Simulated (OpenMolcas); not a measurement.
**triplet AlCl at 6 levels**

Aim: a comparison of 6 runs (UHF/STO-3G, UB3LYP/STO-3G, UPBE/STO-3G, UPBE0/STO-3G, USVWN5/STO-3G, ROMP2/STO-3G) of triplet AlCl. 

The calculation is run with OpenMolcas 26.06.

### 1 The structure to begin with

AlCl: 2 atoms, total charge 0, spin state triplet. As SMILES of the parent species, `[Al][Cl]`. The bond length is the one measured for the parent species. That shape belongs to the parent species and isn't relaxed for this state.

Bond lengths: Al1–Cl2 2.130 Å.

### 2 The energy at UHF/STO-3G (run 1)

Contents of run.input:

```
* AlCl Hartree-Fock
&GATEWAY
BasLib=$CurrDir
Coord
2
angstrom
Al       0.000000       0.000000       0.000000
Cl       0.000000       0.000000       2.130113
Basis=STO-3G
Group=NoSym
&SEWARD
&SCF
UHF
Spin=3
Thresholds=1e-10 1e-07 1e-07 1e-05
PrOrbitals=1 1
```

The basis set STO-3G is read from a file made from the Basis Set Exchange's data (not shown).

The run is started by

```console
$ export MOLCAS_MEM=1860
$ pymolcas run.input > run.log
```

The program printed:

```text
--- Start Module: gateway ---
[...]
--- Stop Module: gateway /rc=_RC_ALL_IS_WELL_ ---
--- Start Module: seward ---
[...]
      Basis functions           18
--- Stop Module: seward /rc=_RC_ALL_IS_WELL_ ---
--- Start Module: scf ---
[...]
       Convergence after  20 Iterations
[...]
::    Total SCF energy                               -693.5136471584
[...]
      Total spin, S                                     1.0002634871
[...]
      Total electronic charge=   30.000000
      Total            charge=   -0.000000
[...]
      Dipole Moment (debye):
      Origin of the operator (angstrom)=    0.0000    0.0000    1.2024
                   X= -4.9112E-16               Y= -1.2388E-16               Z= -5.1594E+00           Total=  5.1594E+00
      Quadrupole Moment (debye*angstrom):
[...]
--- Stop Module: scf /rc=_RC_ALL_IS_WELL_ ---
[...]
```

Run time: 1.9 s. Hardware: 1 thread of Arm Neoverse V1, shared host; peak memory 0.37 GiB.

### 3 A single-point energy at UB3LYP/STO-3G (run 2)

Contents of run.inp:

```
>>> EXPORT MOLCAS_PRINT=2
&GATEWAY
BASLIB=$CurrDir
COORD
2
angstrom
Al       0.000000       0.000000       0.000000
Cl       0.000000       0.000000       2.130113
BASIS=STO-3G
GROUP=NoSym
&SEWARD
GRIDINPUT
Grid=UltraFine
End of Grid
&SCF
UHF
SPIN=3
KSDFT=B3LYP
THRESHOLDS=1e-10 1e-07 1e-07 1e-05
PRORBITALS=1 1
```

The basis set STO-3G is read from a file made from the Basis Set Exchange's data (not shown).

The run is started by

```console
$ export MOLCAS_MEM=1860
$ pymolcas run.inp > run.log
```

The program printed:

```text
--- Start Module: gateway ---
[...]
--- Stop Module: gateway /rc=_RC_ALL_IS_WELL_ ---
--- Start Module: seward ---
[...]
      Basis functions           18
--- Stop Module: seward /rc=_RC_ALL_IS_WELL_ ---
--- Start Module: scf ---
[...]
       Convergence after  23 Iterations
[...]
::    Total KS-DFT energy                            -694.5604203144
[...]
      Total spin, S                                     1.0002091196
[...]
      Total electronic charge=   30.000000
      Total            charge=   -0.000000
[...]
      Dipole Moment (debye):
      Origin of the operator (angstrom)=    0.0000    0.0000    1.2024
                   X= -4.9790E-16               Y= -4.5074E-17               Z= -4.3130E+00           Total=  4.3130E+00
      Quadrupole Moment (debye*angstrom):
[...]
--- Stop Module: scf /rc=_RC_ALL_IS_WELL_ ---
[...]
```

Run time: 6 s. Hardware: 1 thread of Arm Neoverse V1, shared host; peak memory 0.37 GiB.

Runs 3 to 5 aren't shown in full; the table further down has their settings and results.

### 4 A single-point energy at ROMP2/STO-3G (run 6)

Contents of run.inp:

```
* AlCl ROMP2

&GATEWAY
  BasLib=$CurrDir
  Coord
  2
  angstrom
  Al       0.000000       0.000000       0.000000
  Cl       0.000000       0.000000       2.130113
  Basis=STO-3G
  Group=NoSym

&SEWARD

&SCF
  UHF
  Spin=3
  Thresholds=1e-10 1e-07 1e-07 1e-05
  PrOrbitals=1 1

&RASSCF
  FileOrb=$Project.UnaOrb
  Spin=3
  Nactel=2 0 0
  Inactive=14
  Ras2=2
  OutOrbitals=Canonical
  OrbListing=Nothing

&CASPT2
  IPEA=0.0
  Frozen=10
```

The basis set STO-3G is read from a file made from the Basis Set Exchange's data (not shown).

The run is started by

```console
$ export MOLCAS_MEM=1860
$ pymolcas run.inp > run.log
```

The program printed:

```text
--- Start Module: gateway ---
[...]
--- Stop Module: gateway /rc=_RC_ALL_IS_WELL_ ---
[...]
      Basis functions           18
[...]
       Convergence after  20 Iterations
[...]
::    Total SCF energy                               -693.5136471584
[...]
      Total spin, S                                     1.0002634871
[...]
--- Start Module: rasscf ---
[...]
      Number of active orbitals                  2
[...]
      Spin quantum number                      1.0
[...]
      Active orbitals                            2
[...]
      Number of CSFs                             1
[...]
      Number of root(s) required                 1
[...]
      Convergence after  7 iterations
[...]
      printout of CI-coefficients larger than  0.05 for root  1
      energy=    -693.513438
      conf/sym  11     Coeff  Weight
             1  uu   1.00000 1.00000
      Natural orbitals and occupation numbers for root  1
      sym 1:   1.000000   1.000000
      ************************************************************************************************************************
      *                                                    Final results                                                     *
[...]
::    RASSCF root number  1 Total energy:   -693.51343844
[...]
      Total electronic charge=   30.000000
      Total            charge=   -0.000000
[...]
      Dipole Moment (debye):
      Origin of the operator (angstrom)=    0.0000    0.0000    1.2024
                   X=  2.0861E-13               Y=  1.3200E-13               Z= -5.1684E+00           Total=  5.1684E+00
      Quadrupole Moment (debye*angstrom):
[...]
--- Stop Module: rasscf /rc=_RC_ALL_IS_WELL_ ---
--- Start Module: caspt2 ---
[...]
 ###    WARNING: User changed nr of frozen orbitals.                         ###
 ###############################################################################
[...]
      E2 (Variational):          -0.0095738298
      Total energy:            -693.5230122709
[...]
      Reference weight:           0.99284
[...]
::    CASPT2 Root  1     Total energy:   -693.52301227
[...]
--- Stop Module: caspt2 /rc=_RC_ALL_IS_WELL_ ---
[...]
```

It took 2.7 s on 1 thread of Arm Neoverse V1, shared host; peak memory 0.37 GiB.

### 5 All runs side by side

```
run          level  integration grid  frozen core orbitals  energy (Eh)  dipole moment (D)   ⟨S²⟩  wall time
  1     UHF/STO-3G                 –                     –  -693.513647               5.16  2.001      1.9 s
  2  UB3LYP/STO-3G         UltraFine                     –  -694.560420               4.31  2.001        6 s
  3    UPBE/STO-3G         UltraFine                     –  -694.208331               4.12  2.001       20 s
  4   UPBE0/STO-3G         UltraFine                     –  -694.323185               4.44  2.001      5.1 s
  5  USVWN5/STO-3G         UltraFine                     –  -691.954365               4.04  2.001      4.8 s
  6   ROMP2/STO-3G                 –                    10  -693.523012                  –      –      2.7 s
```

### 6 Outcome

| quantity | value |
| --- | --- |
| run 6: total energy | -693.52301 Eh |

**Reading.** Over runs 1, 2, 3, 4, 5 the dipole moment (its size) runs from 4.04 D (USVWN5/STO-3G) to 5.16 D (UHF/STO-3G). Totals of different functionals can't be ranked against each other. In runs 1, 2, 3, 4, 5, 6 the basis is minimal, so the values are rough. All runs together took 40 s, the longest 20 s.
